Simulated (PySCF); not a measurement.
Geometries of 5 isomers of C4H8O2, from PySCF, PBE0-D3(BJ)/def2-SVP geometry optimisation, gas phase. One conformer each, no zero-point energy, no frequencies.

**Question.** Which isomer lies lowest at this level?
A.
```xyz
14
angstrom
C     -1.063   -0.847    0.437
C     -0.172    0.262   -0.085
C     -0.365    0.559   -1.555
O      1.211   -0.117    0.073
C      1.774    0.099    1.257
O      1.244    0.584    2.216
H     -2.121   -0.580    0.300
H     -0.889   -1.012    1.509
H     -0.869   -1.785   -0.106
H     -0.333    1.170    0.518
H      0.312    1.361   -1.882
H     -0.161   -0.336   -2.162
H     -1.400    0.879   -1.745
H      2.831   -0.238    1.224
```
B.
```xyz
14
angstrom
C      0.486    1.280    0.203
C      1.348    0.036    0.309
O      0.574   -1.073    0.692
C     -0.486   -1.280   -0.207
C     -1.348   -0.036   -0.313
O     -0.574    1.073   -0.696
H      0.093    1.536    1.208
H      1.072    2.134   -0.168
H      1.834   -0.154   -0.671
H      2.137    0.166    1.065
H     -1.072   -2.134    0.164
H     -0.093   -1.536   -1.213
H     -2.137   -0.166   -1.069
H     -1.834    0.154    0.667
```
C.
```xyz
14
angstrom
C      0.114    1.151   -0.358
C      1.216    0.327    0.290
O      1.177   -0.999   -0.182
C     -0.068   -1.579    0.032
O     -1.101   -0.910   -0.615
C     -1.209    0.422   -0.172
H      0.323    1.251   -1.435
H      0.069    2.162    0.078
H      2.216    0.723    0.060
H      1.095    0.337    1.395
H     -0.278   -1.618    1.128
H     -0.031   -2.599   -0.374
H     -2.021    0.889   -0.747
H     -1.501    0.441    0.900
```
D.
```xyz
14
angstrom
C      1.892   -0.808    0.741
C      0.492   -0.249    0.694
O      0.361    0.553   -0.454
C     -0.909    1.092   -0.614
C     -1.914    0.087   -1.138
O     -3.104    0.229   -1.081
H      2.091   -1.427   -0.146
H      2.629    0.008    0.762
H      2.031   -1.428    1.639
H     -0.253   -1.072    0.682
H      0.278    0.354    1.600
H     -0.841    1.895   -1.369
H     -1.310    1.553    0.311
H     -1.439   -0.805   -1.632
```
E.
```xyz
14
angstrom
C     -0.528    1.452    0.249
C     -0.259    0.121   -0.430
C     -0.882   -1.061    0.315
C      1.227   -0.091   -0.621
O      2.097    0.646   -0.239
O      1.492   -1.226   -1.287
H     -1.610    1.641    0.309
H     -0.118    1.458    1.270
H     -0.058    2.282   -0.296
H     -0.684    0.132   -1.451
H     -0.707   -2.007   -0.215
H     -1.968   -0.915    0.416
H     -0.460   -1.150    1.329
H      2.458   -1.282   -1.354
```

**Answer.** E. That is isobutyric acid, `CC(C)C(=O)O`, 11.9 kcal/mol below the next.

```
     SMILES                    atoms numbered as above      E (Eh)  relative (kcal/mol)  relative (kJ/mol)  dipole (D)
CC(C)C(=O)O  [CH3:1][CH:2]([CH3:3])[C:4](=[O:5])[OH:6]  -307.15132                  0.0                0.0        1.59
  CC(C)OC=O    [CH3:1][CH:2]([CH3:3])[O:4][CH:5]=[O:6]  -307.13238                 11.9               49.7        2.01
   C1COCOC1   [CH2:1]1[CH2:2][O:3][CH2:4][O:5][CH2:6]1  -307.10379                 29.8              124.8        1.96
   C1COCCO1   [CH2:1]1[CH2:2][O:3][CH2:4][CH2:5][O:6]1  -307.09422                 35.8              149.9        0.00
    CCOCC=O     [CH3:1][CH2:2][O:3][CH2:4][CH:5]=[O:6]  -307.08724                 40.2              168.3        2.11
```

As drawn, the lowest has an O–H bond and a C(=O)–O unit, which the highest lacks.

Timing: 5 timed runs behind this (PBE0-D3(BJ)/def2-SVP geometry optimisation; inputs of 14 atoms) needed 21 to 79 s of wall time each (median 38 s), on one thread of various Intel Xeon processors (where recorded). Some hosts were shared, so the times are rough.
